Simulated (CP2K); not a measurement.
**Si2NH6 (SMILES N[SiH][SiH3]) at UHF-D4/DZVP-MOLOPT-GTH (core potential, admm exchange DEFAULT, admm type ADMMS, ngrids 4)**

What is the vertical ionisation energy of Si2NH6 at UHF-D4/DZVP-MOLOPT-GTH (core potential, admm exchange DEFAULT, admm type ADMMS, ngrids 4)? 

The calculation is run with CP2K 2026.2.

1 further run of the same task is left out (set aside as unsound or not needed).

### 1 The system as given

The species is Si2NH6 (9 atoms), meant as a doublet with charge 0. As SMILES, `N[SiH][SiH3]`. The shape is that of a PBE0-D4/def2-TZVP optimisation. This is one conformer, not always the lowest.

Bond lengths: N1–Si2 1.725 Å, Si2–Si3 2.338 Å, N1–H4 1.007 Å, N1–H5 1.007 Å, Si2–H6 1.494 Å, Si3–H7 1.491 Å, Si3–H8 1.490 Å, Si3–H9 1.488 Å. Some angles: N1–Si2–Si3 110.8°, N1–Si2–H6 105.7°, Si3–Si2–H6 112.7°, Si2–N1–H4 121.0°, Si2–N1–H5 120.5°, Si2–Si3–H7 114.8°, Si2–Si3–H8 108.4°, Si2–Si3–H9 108.6°, H4–N1–H5 111.4°, H7–Si3–H8 107.8°.

### 2 Energy and one-electron properties at UHF-D4/DZVP-MOLOPT-GTH (core potential, admm exchange DEFAULT, admm type ADMMS, ngrids 4)

Contents of molecule.xyz:

```xyz
9

N     -0.800100     0.840300    -1.401300
Si    -0.412600     0.902100     0.278900
Si     0.627800    -1.077000     0.962500
H     -1.356700     0.089900    -1.777700
H     -0.920900     1.689300    -1.930000
H      0.461600     2.102100     0.448200
H      1.938500    -1.353900     0.307200
H     -0.282400    -2.217000     0.659800
H      0.833300    -1.021900     2.435300
```

Contents of job.inp:

```
&GLOBAL
  PROJECT job
  RUN_TYPE ENERGY_FORCE
  PRINT_LEVEL MEDIUM
&END GLOBAL

&FORCE_EVAL
  METHOD Quickstep
  &DFT
    BASIS_SET_FILE_NAME BASIS_MOLOPT
    BASIS_SET_FILE_NAME BASIS_ADMM
    POTENTIAL_FILE_NAME POTENTIAL_UZH
    MULTIPLICITY 2
    UKS T
    &QS
      METHOD GAPW
      EPS_DEFAULT 1.0E-10
    &END QS
    &MGRID
      CUTOFF 280
      REL_CUTOFF 60
      NGRIDS 4
    &END MGRID
    &POISSON
      PERIODIC NONE
      POISSON_SOLVER WAVELET
    &END POISSON
    &SCF
      SCF_GUESS ATOMIC
      EPS_SCF 1.0E-06
      MAX_SCF 60
      ADDED_MOS 3
      &DIAGONALIZATION
        ALGORITHM STANDARD
      &END DIAGONALIZATION
      &MIXING
        METHOD DIRECT_P_MIXING
        ALPHA 0.4
      &END MIXING
    &END SCF
    &XC
      &XC_FUNCTIONAL NONE
      &END XC_FUNCTIONAL
      &HF
        FRACTION 1
        &SCREENING
          EPS_SCHWARZ 1.0E-09
        &END SCREENING
        &MEMORY
          MAX_MEMORY 1050
        &END MEMORY
      &END HF
      &VDW_POTENTIAL
        POTENTIAL_TYPE PAIR_POTENTIAL
        &PAIR_POTENTIAL
          TYPE DFTD4
          REFERENCE_FUNCTIONAL HF
        &END PAIR_POTENTIAL
      &END VDW_POTENTIAL
    &END XC
    &AUXILIARY_DENSITY_MATRIX_METHOD
      ADMM_TYPE ADMMS
      EXCH_CORRECTION_FUNC DEFAULT
    &END AUXILIARY_DENSITY_MATRIX_METHOD
    &PRINT
      &MOMENTS
        PERIODIC F
        REFERENCE COM
        MAX_MOMENT 2
      &END MOMENTS
      &MO ON
        ENERGIES T
        OCCUPATION_NUMBERS T
        NDIGITS 6
        &EACH
          QS_SCF 0
        &END EACH
        ADD_LAST NUMERIC
      &END MO
      &HIRSHFELD OFF
      &END HIRSHFELD
      &E_DENSITY_CUBE
        STRIDE 2 2 2
      &END E_DENSITY_CUBE
      &ELF_CUBE
        STRIDE 2 2 2
      &END ELF_CUBE
      &V_HARTREE_CUBE
        STRIDE 2 2 2
      &END V_HARTREE_CUBE
      &EEQ_CHARGES ON
      &END EEQ_CHARGES
      &OVERLAP_CONDITION ON
      &END OVERLAP_CONDITION
    &END PRINT
  &END DFT
  &SUBSYS
    &CELL
      ABC 11.4 11.4 11.4
      PERIODIC NONE
    &END CELL
    &TOPOLOGY
      COORD_FILE_NAME molecule.xyz
      COORD_FILE_FORMAT XYZ
      &CENTER_COORDINATES
      &END CENTER_COORDINATES
    &END TOPOLOGY
    &KIND N
      BASIS_SET ORB DZVP-MOLOPT-GTH-q5
      BASIS_SET AUX_FIT cpFIT3
      POTENTIAL GTH-PBE0-q5
    &END KIND
    &KIND Si
      BASIS_SET ORB DZVP-MOLOPT-GTH-q4
      BASIS_SET AUX_FIT cpFIT3
      POTENTIAL GTH-PBE0-q4
    &END KIND
    &KIND H
      BASIS_SET ORB DZVP-MOLOPT-GTH-q1
      BASIS_SET AUX_FIT cpFIT3
      POTENTIAL GTH-PBE0-q1
    &END KIND
  &END SUBSYS
  &PRINT
    &FORCES ON
    &END FORCES
  &END PRINT
&END FORCE_EVAL
```

On the command line:

```console
$ OMP_NUM_THREADS=1 cp2k.psmp -i job.inp -o job.out
```

Log:

```text
CP2K| version string:                                       CP2K version 2026.2
[...]
 GLOBAL| Method name                                                        CP2K
[...]
 GLOBAL| Run type                                                   ENERGY_FORCE
[...]
 DFT| Spin unrestricted (spin-polarized) Kohn-Sham calculation               UKS
 DFT| Multiplicity                                                             2
[...]
 DFT| Charge                                                                   0
[...]
 QS| Method:                                                                GAPW
[...]
 QS| Density cutoff [a.u.]:                                                140.0
[...]
 QS| Relative density cutoff [a.u.]:                                        30.0
[...]
                             - Atoms:                                          9
[...]
                             - Spherical basis functions:                     69
[...]
 Number of electrons:                                                         10
[...]
     1 P_Mix/Diag. 0.40E+00    5.6     0.19940347       -19.5402462210 -1.95E+01
[...]
    19 DIIS/Diag.  0.49E-06    4.9     0.00000086       -20.7882426760 -1.58E-11
  *** SCF run converged in    19 steps ***
[...]
  Overlap energy of the core charge distribution:               0.00000028133001
  Self energy of the core charge distribution:                -53.51002517852901
  Core Hamiltonian energy:                                     14.63048220514829
  Hartree energy:                                              29.87978491976382
  Exchange-correlation energy:                                 -0.20175518386795
  Hartree-Fock Exchange energy:                                -6.53940136291173
  Dispersion energy:                                           -0.02232614383214
[...]
  Ideal and single determinant S**2 :                    0.750000       0.758340
[...]
                     Mulliken Population Analysis
 #  Atom  Element  Kind  Atomic population (alpha,beta) Net charge  Spin moment
       1     N        1         2.808460     2.732631    -0.541091     0.075828
       2     Si       2         2.239453     1.354801     0.405746     0.884653
       3     Si       2         1.817727     1.774495     0.407778     0.043232
       4     H        3         0.424515     0.433526     0.141959    -0.009011
       5     H        3         0.422554     0.431839     0.145606    -0.009285
       6     H        3         0.569361     0.571675    -0.141036    -0.002314
       7     H        3         0.581869     0.551976    -0.133845     0.029894
       8     H        3         0.568856     0.576318    -0.145174    -0.007462
       9     H        3         0.567205     0.572739    -0.139944    -0.005534
 # Total charge and spin       10.000000     9.000000    -0.000000     1.000000
[...]
  Dipole moment [Debye]
    X= -0.1088844E+01 Y=  0.4298372E+00 Z= -0.7813202E+00  Total=      1.4074095
  Quadrupole moment [Debye*Angstrom]
[...]
 *** WARNING in qs_scf_post_gpw.F:1989 :: ELF not implemented for GAPW ***
 *** calculations!                                                     ***
 ENERGY| Total FORCE_EVAL ( QS ) energy [hartree]            -20.788242675982758
 FORCES| Atomic forces [hartree/bohr]
 FORCES|   Atom     x               y               z               |f|
 FORCES|      1 -1.50309893E-03 -3.96697458E-03  1.65517637E-02   1.70867515E-02
 FORCES|      2  1.87838430E-02 -7.43372749E-03 -2.13518976E-02   2.93938190E-02
 FORCES|      3  2.07995077E-03  7.78456931E-03 -6.68036701E-03   1.04667578E-02
 FORCES|      4  4.20582233E-03  8.88069473E-03  1.45376692E-03   9.93323304E-03
 FORCES|      5  9.08696996E-04 -9.79006471E-03  5.74102482E-03   1.13855375E-02
 FORCES|      6 -9.92097882E-03 -1.89612576E-02  6.92109636E-03   2.24912580E-02
 FORCES|      7 -1.89290139E-02  4.75783586E-03  1.09033210E-02   2.23568106E-02
 FORCES|      8  6.51586787E-03  1.67998598E-02  1.88238969E-03   1.81172628E-02
 FORCES|      9 -2.15821288E-03  1.91094659E-03 -1.53733704E-02   1.56412953E-02
 FORCES| Sum    -1.71235483E-05 -1.81181576E-05  4.77275401E-05
 FORCES| Total atomic force                                       5.38460920E-05
[...]
```

Wall time 1.7 min (1 thread of Arm Neoverse V2, shared host); peak memory 1.2 GiB.

Atomic charges (e):

```csv
atom,Mulliken
N1,-0.541
Si2,+0.406
Si3,+0.408
H4,+0.142
H5,+0.146
H6,-0.141
H7,-0.134
H8,-0.145
H9,-0.140
```

### 3 The singlet cation, same level

molecule.xyz is that of step 2.

Contents of run.inp:

```
&GLOBAL
    PROJECT run
    RUN_TYPE ENERGY_FORCE
    PRINT_LEVEL MEDIUM
&END GLOBAL
&FORCE_EVAL
    METHOD Quickstep
    &DFT
        BASIS_SET_FILE_NAME BASIS_MOLOPT
        BASIS_SET_FILE_NAME BASIS_ADMM
        POTENTIAL_FILE_NAME POTENTIAL_UZH
        CHARGE 1
        MULTIPLICITY 1
        &QS
            METHOD GAPW
            EPS_DEFAULT 1.0E-10
        &END QS
        &MGRID
            CUTOFF 280
            REL_CUTOFF 60
            NGRIDS 4
        &END MGRID
        # no periodic images
        &POISSON
            PERIODIC NONE
            POISSON_SOLVER WAVELET
        &END POISSON
        &SCF
            SCF_GUESS ATOMIC
            EPS_SCF 1.0E-06
            MAX_SCF 100
            ADDED_MOS 10
            &DIAGONALIZATION
                ALGORITHM STANDARD
            &END DIAGONALIZATION
            &MIXING
                METHOD DIRECT_P_MIXING
                ALPHA 0.4
            &END MIXING
        &END SCF
        # exchange and correlation
        &XC
            &XC_FUNCTIONAL NONE
            &END XC_FUNCTIONAL
            # exact exchange
            &HF
                FRACTION 1
                &SCREENING
                    EPS_SCHWARZ 1.0E-09
                    SCREEN_ON_INITIAL_P F
                &END SCREENING
                &INTERACTION_POTENTIAL
                    POTENTIAL_TYPE COULOMB
                &END INTERACTION_POTENTIAL
                &MEMORY
                    MAX_MEMORY 1050
                &END MEMORY
            &END HF
            &VDW_POTENTIAL
                POTENTIAL_TYPE PAIR_POTENTIAL
                &PAIR_POTENTIAL
                    TYPE DFTD4
                    REFERENCE_FUNCTIONAL HF
                &END PAIR_POTENTIAL
            &END VDW_POTENTIAL
        &END XC
        &AUXILIARY_DENSITY_MATRIX_METHOD
            ADMM_TYPE ADMMS
            EXCH_CORRECTION_FUNC DEFAULT
        &END AUXILIARY_DENSITY_MATRIX_METHOD
        &PRINT
            &MOMENTS
                PERIODIC F
                REFERENCE COM
                MAX_MOMENT 2
            &END MOMENTS
            &MO ON
                ENERGIES T
                OCCUPATION_NUMBERS T
                NDIGITS 6
                &EACH
                    QS_SCF 0
                &END EACH
                ADD_LAST NUMERIC
            &END MO
            &HIRSHFELD OFF
            &END HIRSHFELD
            &E_DENSITY_CUBE
                STRIDE 2 2 2
            &END E_DENSITY_CUBE
            &ELF_CUBE
                STRIDE 2 2 2
            &END ELF_CUBE
            &V_HARTREE_CUBE
                STRIDE 2 2 2
            &END V_HARTREE_CUBE
            &EEQ_CHARGES ON
            &END EEQ_CHARGES
            &OVERLAP_CONDITION ON
            &END OVERLAP_CONDITION
        &END PRINT
    &END DFT
    &SUBSYS
        # box in angstrom
        &CELL
            ABC [angstrom] 11.4 11.4 11.4
            PERIODIC NONE
        &END CELL
        &TOPOLOGY
            COORD_FILE_NAME molecule.xyz
            COORD_FILE_FORMAT XYZ
            &CENTER_COORDINATES
            &END CENTER_COORDINATES
        &END TOPOLOGY
        &KIND N
            BASIS_SET ORB DZVP-MOLOPT-GTH-q5
            BASIS_SET AUX_FIT cpFIT3
            POTENTIAL GTH-PBE0-q5
        &END KIND
        &KIND Si
            BASIS_SET ORB DZVP-MOLOPT-GTH-q4
            BASIS_SET AUX_FIT cpFIT3
            POTENTIAL GTH-PBE0-q4
        &END KIND
        &KIND H
            BASIS_SET ORB DZVP-MOLOPT-GTH-q1
            BASIS_SET AUX_FIT cpFIT3
            POTENTIAL GTH-PBE0-q1
        &END KIND
    &END SUBSYS
    # extra output
    &PRINT
        &FORCES ON
        &END FORCES
    &END PRINT
&END FORCE_EVAL
```

On the command line:

```console
$ OMP_NUM_THREADS=1 cp2k.psmp run.inp > run.out
```

Log:

```text
CP2K| version string:                                       CP2K version 2026.2
[...]
 GLOBAL| Method name                                                        CP2K
[...]
 GLOBAL| Run type                                                   ENERGY_FORCE
[...]
 DFT| Spin restricted Kohn-Sham (RKS) calculation                            RKS
 DFT| Multiplicity                                                             1
[...]
 DFT| Charge                                                                   1
[...]
 QS| Method:                                                                GAPW
[...]
 QS| Density cutoff [a.u.]:                                                140.0
[...]
 QS| Relative density cutoff [a.u.]:                                        30.0
[...]
                             - Atoms:                                          9
[...]
                             - Spherical basis functions:                     69
[...]
 Number of electrons:                                                         18
[...]
     1 P_Mix/Diag. 0.40E+00    2.9     0.36455317       -19.1721901258 -1.92E+01
[...]
    18 DIIS/Diag.  0.50E-06    2.1     0.00000048       -20.5267006855 -3.20E-12
  *** SCF run converged in    18 steps ***
[...]
  Overlap energy of the core charge distribution:               0.00000028133001
  Self energy of the core charge distribution:                -53.51002517852901
  Core Hamiltonian energy:                                     14.22266881272298
  Hartree energy:                                              30.24107038893001
  Exchange-correlation energy:                                 -0.20679078427893
  Hartree-Fock Exchange energy:                                -6.22464421475063
  Dispersion energy:                                           -0.01860415166272
[...]
                     Mulliken Population Analysis
 #  Atom  Element  Kind  Atomic population                           Net charge
       1     N        1          5.427541                             -0.427541
       2     Si       2          3.289741                              0.710259
       3     Si       2          3.536278                              0.463722
       4     H        3          0.793637                              0.206363
       5     H        3          0.787644                              0.212356
       6     H        3          1.004023                             -0.004023
       7     H        3          1.034001                             -0.034001
       8     H        3          1.067563                             -0.067563
       9     H        3          1.059572                             -0.059572
 # Total charge                             18.000000                  1.000000
[...]
  Dipole moment [Debye]
    X= -0.2170615E+01 Y=  0.2302789E+01 Z= -0.4908996E+00  Total=      3.2024032
  Quadrupole moment [Debye*Angstrom]
[...]
 *** WARNING in qs_scf_post_gpw.F:1989 :: ELF not implemented for GAPW ***
 *** calculations!                                                     ***
 ENERGY| Total FORCE_EVAL ( QS ) energy [hartree]            -20.526700685526539
 FORCES| Atomic forces [hartree/bohr]
 FORCES|   Atom     x               y               z               |f|
 FORCES|      1 -4.56610805E-02  1.59433385E-02  5.03332113E-02   6.98036996E-02
 FORCES|      2  9.58299113E-02 -7.10171509E-03 -1.07561087E-01   1.44233123E-01
 FORCES|      3 -1.41948091E-02 -4.00609275E-02  2.96784184E-02   5.18380076E-02
 FORCES|      4  3.61402070E-02  4.36294968E-02  1.93650781E-02   5.98719785E-02
 FORCES|      5  1.04009516E-02 -4.69169907E-02  3.08480552E-02   5.71050464E-02
 FORCES|      6 -5.71036782E-02 -3.42010076E-02  2.36734874E-03   6.66043792E-02
 FORCES|      7 -5.33514600E-02  2.29581872E-02  2.10654088E-02   6.17835584E-02
 FORCES|      8  3.50447431E-02  4.51399112E-02  9.98060178E-03   5.80117059E-02
 FORCES|      9 -7.11295375E-03  5.91220361E-04 -5.60294904E-02   5.64822755E-02
 FORCES| Sum    -8.16863254E-06 -1.84867181E-05  4.75445623E-05
 FORCES| Total atomic force                                       5.16620819E-05
[...]
```

Wall time 43 s (1 thread of Arm Neoverse V2, shared host); peak memory 0.93 GiB.

Atomic charges (e):

```csv
atom,Mulliken
N1,-0.428
Si2,+0.710
Si3,+0.464
H4,+0.206
H5,+0.212
H6,-0.004
H7,-0.034
H8,-0.068
H9,-0.060
```

### 4 Outcome

At UHF-D4/DZVP-MOLOPT-GTH (core potential, admm exchange DEFAULT, admm type ADMMS, ngrids 4):

| quantity | value |
| --- | --- |
| doublet Si2NH6: total energy | -20.78824 Eh |
| doublet Si2NH6: dipole moment | 1.41 D |
| doublet Si2NH6: HOMO energy (highest over α and β) | -7.94 eV |
| doublet Si2NH6: LUMO energy (lowest over α and β) | 1.87 eV |
| doublet Si2NH6: dispersion energy | -58.62 kJ/mol |
| doublet Si2NH6: ⟨S²⟩ | 0.758 |
| doublet Si2NH6: largest force on an atom | 1.511 eV/Å |
| singlet cation: total energy | -20.52670 Eh |
| singlet cation: HOMO energy | -17.18 eV |
| singlet cation: LUMO energy | -6.04 eV |
| singlet cation: HOMO–LUMO gap | 11.15 eV |
| singlet cation: dispersion energy | -48.85 kJ/mol |
| singlet cation: largest force on an atom | 7.417 eV/Å |
| vertical ionisation energy (to the singlet cation) | 7.117 eV |

**Reading.** The vertical ionisation energy comes to 7.12 eV (687 kJ/mol). The largest force (doublet Si2NH6) is 1.51 eV/Å: the shape isn't a stationary point for this species at this level. Only the singlet of the ionised species was computed; a triplet could lie lower.
